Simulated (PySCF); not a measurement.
2-fluoropropene, C₃H₅F.
Bonds: C1–C2 (double), C2–C3, C2–F4. Hydrogens: H5, H6 on C1; H7, H8, H9 on C3.

A calculation gives these core lines: C 1s: 290.25 (area 1), 291.38 (area 1), 293.05 (area 1) eV; F 1s: 692.79 eV.

Computed with delta-SCF UKS SCAN, pcX-2 on the ionised atom, pcseg-1 elsewhere, spin-free X2C (PySCF). Geometry: GFN2-xTB; no solvent, vibrations or thermal averaging.

**Question.** Order the carbon atoms by C 1s binding energy.

**Answer.** 290.25 eV: C1 (terminal =CH2 carbon); 291.38 eV: C3 (allylic carbon); 293.05 eV: C2 (vinylic C–F carbon). Lowest listed C 1s: C1, bonded to C (double bond) and 2 H. Highest, 2.80 eV above it: C2, bonded to F, C (double bond) and C. The widest gap between neighbouring values is 1.67 eV, between 291.38 and 293.05 eV. Summing the Pauling electronegativity differences to the bonded atoms, each weighted by its formal bond order, gives -0.70 for the lowest site and +1.43 for the highest; no listed site has a larger sum than the highest. The smallest sum, -1.05, belongs to C3, 1.13 eV above the lowest.

Bonded neighbours of each site: C1: C (double bond) and 2 H; C2: F, C (double bond) and C; C3: C and 3 H; F4: C.

**Question.** Which photon wavelength matches the F 1s of F4 threshold?

**Answer.** λ = hc/E = 12398.42 eV Å / 692.79 eV = 17.896 Å.

Cost: the PySCF run behind this (9 atoms in its input) took 22 s of wall time on one thread (processor not recorded).
